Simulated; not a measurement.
Input file for the program: R-wB97X-V/def2-TZVPPD on C2H3N (SMILES CC#N) with ghost functions, monomers drawn apart or pushed together. Files ending in .json are basis or fitting sets from the Basis Set Exchange.

Input:
```yaml
crystal:
  periodic: [false, false, false]
  atoms:
    - {symbol: C, position_ang: [-0.39433097, 0.62653366, 6.25495522]}
    - {symbol: C, position_ang: [-0.20494577, 0.42305024, 4.83009271]}
    - {symbol: N, position_ang: [-0.05546956, 0.26240365, 3.70517580]}
    - {symbol: H, position_ang: [-1.40685471, 0.34040007, 6.53983938]}
    - {symbol: H, position_ang: [0.31699863, 0.01927755, 6.81485404]}
    - {symbol: H, position_ang: [-0.23858963, 1.67618565, 6.50437886]}
basis:
  gaussian:
    orbitals: def2-TZVPPD.json
    ghost_atoms:
      - {symbol: F, position_ang: [0.48255518, -0.31717282, -0.34942402]}
      - {symbol: H, position_ang: [0.35994762, -0.18489023, 0.57557568]}
hamiltonian:
  xc: {name: wB97X-V}
scf: {lower_state_search: off}
```

### Question
What total energy does the run end on?

### Answer
-132.7631 hartree.

### Question
How many basis functions does it have, and what does it roughly cost on one machine?

### Answer
219 functions; around 8 core-seconds (rough).
